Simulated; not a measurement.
System: antiferromagnetic bcc Cr. Method: r²SCAN0 (plane waves, PAW).

Settings: plane-wave cutoff 520 eV, 10×10×10 k mesh, Fermi–Dirac smearing 0.05 eV, spin-polarised with opposed moments, scalar-relativistic PAW data made under PBE.

The cell is scaled about its equilibrium volume:

| V (Å³/atom) | P (GPa) | direct gap at Γ (eV) | smallest gap on the k mesh (eV) |
|---|---|---|---|
| 13.797 | 5.69 | 7.151 | 0.603 |
| 14.161 | 2.63 | 7.171 | 0.551 |
| 14.596 | -0.48 | 7.194 | 0.485 |
| 14.887 | -2.28 | 7.209 | 0.438 |
| 15.250 | -4.23 | 7.226 | 0.369 |

The fundamental gap (0.50 eV at the equilibrium volume, on the SCF mesh) lies elsewhere than Γ–Γ. Real chromium is a metal: the gap belongs to the state found here, whose site moments of 3.2 to 3.5 μB are far larger than the measured ones.

Note: the cell is over a tenth larger than the published one: this goes with the overlarge moments of the state found here, and no other magnetic state is compared; the commensurate order stands in for chromium's spin-density wave, and the size of the moments varies much between levels; the collinear magnetic order is the start's and need not be the measured one.
